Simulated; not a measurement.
Job for the program: R-BLYP/def2-TZVPPD on CH4 (SMILES C). Files ending in .json are basis or fitting sets from the Basis Set Exchange.

Input:
```yaml
crystal:
  periodic: [false, false, false]
  atoms:
    - {symbol: C, position_ang: [0.19161950, -0.02034643, 0.48587201]}
    - {symbol: H, position_ang: [-0.76427606, -0.21949003, 0.96821516]}
    - {symbol: H, position_ang: [0.06408628, -0.05296463, -0.59477685]}
    - {symbol: H, position_ang: [0.54676391, 0.97079240, 0.76888363]}
    - {symbol: H, position_ang: [0.91561980, -0.78158282, 0.77782672]}
basis:
  gaussian:
    orbitals: def2-TZVPPD.json
hamiltonian:
  xc: {name: BLYP}
scf: {lower_state_search: off}
```

Program output:

```
Functional definition: BLYP
[...]
these checks for a lower state are left out or cut short: stability, starts, cluster_reference, orbital_swaps, neighbouring_geometries, increment
integrals: 0.01 GiB planned
410 factors; their error is unknown
mean field: 0.20 GiB planned
mean field evaluation 1: about -1093.9100 eV, gradient 6.0e1 eV
mean field evaluation 2: about -1083.7967 eV, gradient 7.9e1 eV
mean field evaluation 4: about -1102.1241 eV, gradient 3.2e-1 eV
mean field evaluation 8: about -1102.1046 eV, gradient 2.7e-3 eV
mean field -1102.10458950 eV, -40.5015966309 hartree, gradient 3.1e-6 eV, S^2 0.000000; 0 other end points of the search recorded, 0 dependent functions left out
reference -1102.10485861 eV, -40.5016065204 hartree; 5, 5 occupied and 100, 100 virtual orbitals, 410 factors
Total energy: -1102.10485861 eV, -40.5016065204 hartree
Checks for a lower state left out: stability, starts, cluster_reference, orbital_swaps, neighbouring_geometries, increment
```

The calculation finished and met its thresholds.

Cost: roughly 2.4 core-seconds.
